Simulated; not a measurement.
Consider the substitution at a C–C bond: `C=CCC(C)C` + `CC(O)(F)F` → `COC(C)(F)F` + `C=CCCC`.

Computed with an electronic-structure code on PBE0-D4/def2-TZVP structures; ΔE is electronic, products minus reactants. CCSD(T)/CBS is the MP2 limit (def2-TZVPP, def2-QZVPP) plus CCSD(T) − MP2 in def2-TZVPP, frozen cores. DFT in def2-TZVPP. B3LYP here is the variant with VWN-RPA as its local correlation; programs differ in this. Each species was taken in one conformer, which may not be the lowest.

(1) Is it downhill or uphill in electronic energy at CCSD(T)/CBS, and by how much? (Best estimate.)

(2) What do these levels give: PBE-D4, B3LYP-D4, ωB97M-V, PBE, PBE0, B3LYP, SCS-MP2/def2-TZVPP, CCSD/def2-TZVPP, HF/def2-QZVPP, MP2/def2-QZVPP, MP2/CBS(def2), CCSD/CBS(def2)? (Best estimate.)

Largest T1 diagnostic among the species: 0.011.

Results:

(1) The calculation gave: Uphill: ΔE = +15.1 kcal/mol.

(2) The calculation gave: PBE-D4 14.1, B3LYP-D4 13.3, ωB97M-V 14.5, PBE 13.2, PBE0 13.8, B3LYP 11.8, SCS-MP2/def2-TZVPP 14.9, CCSD/def2-TZVPP 14.4, HF/def2-QZVPP 10.8, MP2/def2-QZVPP 16.6, MP2/CBS(def2) 16.8, CCSD/CBS(def2) 14.7 kcal/mol.

In def2-TZVPP, CCSD(T) changes the Hartree–Fock value by +3.8 kcal/mol (the triples alone add +0.3 kcal/mol) and MP2 changes it by +5.6 kcal/mol. The D4 term adds +1.5 kcal/mol with B3LYP and +0.8 kcal/mol with PBE0; it sums over pairs of atoms, weighted by their polarisabilities, and B3LYP, whose exchange is more repulsive, gets the larger term.

Wall times of runs on species here (9 to 18 atoms): PBE-D4/def2-TZVPP single point (4 runs), 2.5 to 17 s each on 2 to 4 threads, plus one NVIDIA H100 GPU for one of the runs; PBE0-D4/def2-TZVP vibrational analysis, 2.6 min on 2 threads. They ran on various AMD EPYC and Arm Neoverse processors (where recorded). Some hosts and some GPUs were shared, so the times are rough. The program was a development build.
